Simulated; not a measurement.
Input file for the program: R-wB97M-V/def2-TZVPPD on CH4O (SMILES CO) with ghost functions. Files ending in .json are basis or fitting sets from the Basis Set Exchange.

Input:
```yaml
crystal:
  periodic: [false, false, false]
  atoms:
    - {symbol: C, position_ang: [-0.52141351, -0.45723633, -0.31723253]}
    - {symbol: O, position_ang: [0.13506184, 0.73318891, 0.09352911]}
    - {symbol: H, position_ang: [0.16233157, -1.15025171, -0.81906902]}
    - {symbol: H, position_ang: [-1.29800949, -0.16694498, -1.02376065]}
    - {symbol: H, position_ang: [-0.99145332, -0.97866530, 0.52415896]}
    - {symbol: H, position_ang: [0.79730805, 0.49673211, 0.75477894]}
basis:
  gaussian:
    orbitals: def2-TZVPPD.json
    ghost_atoms:
      - {symbol: C, position_ang: [-0.55578178, 0.98151363, 3.33463300]}
      - {symbol: Cl, position_ang: [0.92292537, -0.04130708, 3.20544274]}
      - {symbol: H, position_ang: [-0.31787789, 1.83206588, 3.96552222]}
      - {symbol: H, position_ang: [-0.82206040, 1.29802716, 2.33078980]}
      - {symbol: H, position_ang: [-1.34005155, 0.37789124, 3.78045524]}
hamiltonian:
  xc: {name: wB97M-V}
scf: {lower_state_search: off}
```

The log:

```
WARN dft: RAYON_NUM_THREADS=1 ignored (pool sized by the plan → 1); use --threads N
Functional definition: wB97M-V
these checks for a lower state are left out or cut short: stability, starts, cluster_reference, orbital_swaps, neighbouring_geometries, increment
integrals: 0.29 GiB planned
1229 factors; their error is unknown
integrals: 0.32 GiB planned
378 factors; integrals over basis functions are off by at most 3.6e-5 eV
mean field: 2.08 GiB planned
mean field evaluation 1: about -3145.9533 eV, gradient 4.1e1 eV
mean field evaluation 2: about -3146.1040 eV, gradient 4.2e1 eV
mean field evaluation 4: about -3148.8983 eV, gradient 1.3e0 eV
mean field evaluation 8: about -3148.8937 eV, gradient 4.7e-1 eV
mean field evaluation 16: about -3148.8940 eV, gradient 8.1e-6 eV
mean field -3148.89397776 eV, -115.7197192859 hartree, gradient 8.1e-6 eV, S^2 0.000000; 0 other end points of the search recorded, 0 dependent functions left out
reference -3148.89402662 eV, -115.7197210812 hartree; 9, 9 occupied and 275, 275 virtual orbitals, 1229 factors
Total energy: -3148.89402662 eV, -115.7197210812 hartree
Checks for a lower state left out: stability, starts, cluster_reference, orbital_swaps, neighbouring_geometries, increment
```

The run converged.

Cost: around 11 core-seconds (rough).
